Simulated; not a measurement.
Input for the program: R-r2SCAN/def2-TZVPPD on H2S (SMILES S). Files ending in .json are basis or fitting sets from the Basis Set Exchange.

Input:
```yaml
crystal:
  periodic: [false, false, false]
  atoms:
    - {symbol: S, position_ang: [0.16457729, 0.85949222, 3.76073200]}
    - {symbol: H, position_ang: [0.65477261, -0.37475364, 3.95745050]}
    - {symbol: H, position_ang: [0.06550848, 0.67279958, 2.43315246]}
basis:
  gaussian:
    orbitals: def2-TZVPPD.json
hamiltonian:
  xc: {name: r2SCAN}
scf: {lower_state_search: off}
```

It printed:

```
WARN dft: RAYON_NUM_THREADS=1 ignored (pool sized by the plan → 1); use --threads N
Functional definition: r2SCAN
these checks for a lower state are left out or cut short: stability, starts, cluster_reference, orbital_swaps, neighbouring_geometries, increment
integrals: 0.01 GiB planned
436 factors; their error is unknown
mean field: 0.16 GiB planned
mean field evaluation 1: about -10866.9763 eV, gradient 1.5e1 eV
mean field evaluation 2: about -10867.1120 eV, gradient 1.5e1 eV
mean field evaluation 4: about -10867.5622 eV, gradient 6.7e-1 eV
mean field evaluation 8: about -10867.5499 eV, gradient 1.5e-3 eV
mean field -10867.54992474 eV, -399.3750934444 hartree, gradient 3.5e-6 eV, S^2 0.000000; 0 other end points of the search recorded, 0 dependent functions left out
reference -10867.54994152 eV, -399.3750940611 hartree; 9, 9 occupied and 76, 76 virtual orbitals, 436 factors
Total energy: -10867.54994152 eV, -399.3750940611 hartree
Checks for a lower state left out: stability, starts, cluster_reference, orbital_swaps, neighbouring_geometries, increment
```

The run converged.

Cost: around 1.0 core-seconds (rough).
